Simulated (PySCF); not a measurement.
Choosing a molecule for a target property.

All species are isolated and taken at one optimised geometry (atoms past krypton carry core potentials, spin–orbit coupling is left out). Electronic properties by PySCF.

Dipoles, sizes and rotational constants follow the conformer. The torsions of the flexible species, by atom-mapped SMILES:
- `[CH2:1]=[CH:2]/[CH:3]=[CH:4]\[CH2:5][F:6]`: C1–C2–C3–C4 -178°, C3–C4–C5–F6 -136°
- `[O:1]=[CH:2][CH2:3][CH2:4][Br:5]`: O1–C2–C3–C4 -1°, C2–C3–C4–Br5 180°
- `[SiH3:1][O:2][C:3]1=[CH:4][CH:5]=[CH:6][SiH2:7]1`: Si1–O2–C3–C4 180°
- `[CH3:1][O:2][C:3](=[S:4])[O:5][CH3:6]`: C1–O2–C3–S4 0°, O2–C3–O5–C6 0°
- `[CH3:1][SiH2:2][B:3]([F:4])[F:5]`: C1–Si2–B3–F4 67°

(1) Wanted: smallest rotational constant between 1.2 GHz and 1.45 GHz (PBE0-D3(BJ)/def2-SVP) and HOMO energy below -7.6 eV (CAM-B3LYP/def2-SVPD), at PBE0-D3(BJ)/def2-SVP geometries. Which candidate meets both?
A. `N#CC([SiH3])([SiH3])[SiH3]` (C2H9NSi3)
B. `C#C` (C2H2)
C. `CC#Cc1ccc(F)cc1` (C9H7F)
D. `C1(O[SiH3])=CC=C[SiH2]1` (C4H8OSi2)
E. `O=CCCBr` (C3H5BrO)
F. `C=C/C=C\CF` (C5H7F)
G. `COC(=S)OC` (C3H6O2S)

(2) Wanted: static isotropic polarisability between 90 au and 105 au (CAM-B3LYP/def2-SVPD) and electronic spatial extent ⟨r²⟩ about the centre of nuclear charge above 1100 bohr² (CAM-B3LYP/def2-SVPD), at PBE0-D3(BJ)/def2-SVP geometries. Which candidate meets both?
A. `FC/C=C\C=C` (C5H7F)
B. `C#C` (C2H2)
C. `O=CCCBr` (C3H5BrO)
D. `C[SiH2]B(F)F` (CH5BF2Si)
E. `CC#Cc1ccc(F)cc1` (C9H7F)
F. `C1[SiH2]C(O[SiH3])=CC=1` (C4H8OSi2)
G. `N#CC([SiH3])([SiH3])[SiH3]` (C2H9NSi3)

(3) Wanted: lowest singlet excitation below 4.5 eV (TDDFT CAM-B3LYP/def2-SVPD) and HOMO–LUMO gap above 8.4 eV (CAM-B3LYP/def2-SVPD), at PBE0-D3(BJ)/def2-SVP geometries. Which candidate meets both?
A. `O=CCCBr` (C3H5BrO)
B. `CC#Cc1ccc(F)cc1` (C9H7F)
C. `C(/CF)=C/C=C` (C5H7F)
D. `C#C` (C2H2)
E. `[NH]=[Mo](=[NH])([F])[F]` (F2H2MoN2)
F. `[SiH3]OC1=CC=C[SiH2]1` (C4H8OSi2)
G. `N#CC([SiH3])([SiH3])[SiH3]` (C2H9NSi3)

(4) Wanted: lowest triplet excitation (Tamm–Dancoff) below 4 eV (TDA CAM-B3LYP/def2-SVPD) and dipole moment below 1.8 D (CAM-B3LYP/def2-SVPD), at PBE0-D3(BJ)/def2-SVP geometries. Which candidate meets both?
A. `C[SiH2]B(F)F` (CH5BF2Si)
B. `[SiH3]OC1=CC=C[SiH2]1` (C4H8OSi2)
C. `C#C` (C2H2)
D. `C=C/C=C\CF` (C5H7F)

Answers

(1) F. Computed values:
| species | smallest rotational constant | HOMO energy |
| --- | --- | --- |
| CC#Cc1ccc(F)cc1 (C9H7F) | 0.521 GHz | -7.72 eV |
| C1(O[SiH3])=CC=C[SiH2]1 (C4H8OSi2) | 0.905 GHz | -7.40 eV |
| O=CCCBr (C3H5BrO) | 1.032 GHz | -9.19 eV |
| C=C/C=C\CF (C5H7F) | 1.375 GHz | -8.19 eV |
| N#CC([SiH3])([SiH3])[SiH3] (C2H9NSi3) | 1.524 GHz | -9.99 eV |
| COC(=S)OC (C3H6O2S) | 1.583 GHz | -7.90 eV |
| C#C (C2H2) | 34.974 GHz | -9.78 eV |

(2) F. Computed values:
```
                              species  static isotropic polarisability  electronic spatial extent ⟨r²⟩ about the centre of nuclear charge
                           C#C (C2H2)                          22.4 au                                                           61 bohr²
              C[SiH2]B(F)F (CH5BF2Si)                          55.2 au                                                          663 bohr²
                    O=CCCBr (C3H5BrO)                          61.8 au                                                          989 bohr²
                   FC/C=C\C=C (C5H7F)                          68.9 au                                                          825 bohr²
   C1[SiH2]C(O[SiH3])=CC=1 (C4H8OSi2)                         101.8 au                                                         1274 bohr²
N#CC([SiH3])([SiH3])[SiH3] (C2H9NSi3)                         107.5 au                                                         1156 bohr²
              CC#Cc1ccc(F)cc1 (C9H7F)                         110.3 au                                                         2023 bohr²
```

(3) A. Computed values:
```csv
species,lowest singlet excitation,HOMO–LUMO gap
[SiH3]OC1=CC=C[SiH2]1 (C4H8OSi2),4.02 eV,7.14 eV
O=CCCBr (C3H5BrO),4.38 eV,9.29 eV
[NH]=[Mo](=[NH])([F])[F] (F2H2MoN2),4.62 eV,8.69 eV
CC#Cc1ccc(F)cc1 (C9H7F),5.04 eV,7.89 eV
C(/CF)=C/C=C (C5H7F),5.74 eV,8.09 eV
C#C (C2H2),6.56 eV,11.57 eV
N#CC([SiH3])([SiH3])[SiH3] (C2H9NSi3),6.96 eV,10.45 eV
```

(4) B. Computed values:
| species | lowest triplet excitation (Tamm–Dancoff) | dipole moment |
| --- | --- | --- |
| [SiH3]OC1=CC=C[SiH2]1 (C4H8OSi2) | 2.44 eV | 0.51 D |
| C=C/C=C\CF (C5H7F) | 3.11 eV | 2.03 D |
| C[SiH2]B(F)F (CH5BF2Si) | 5.18 eV | 1.61 D |
| C#C (C2H2) | 5.31 eV | 0.00 D |

Wall time of the runs with 4 to 17 atoms in the input: PBE0-D3(BJ)/def2-SVP geometry optimisation (7 runs), 2.8 s to 3.2 min each; TDDFT CAM-B3LYP/def2-SVPD (9 runs), 2.8 s to 4.3 min each. They ran on one thread of various AMD EPYC, Arm Neoverse and Intel Xeon processors (where recorded). This isn't a like-for-like benchmark. Some hosts were shared with other jobs.
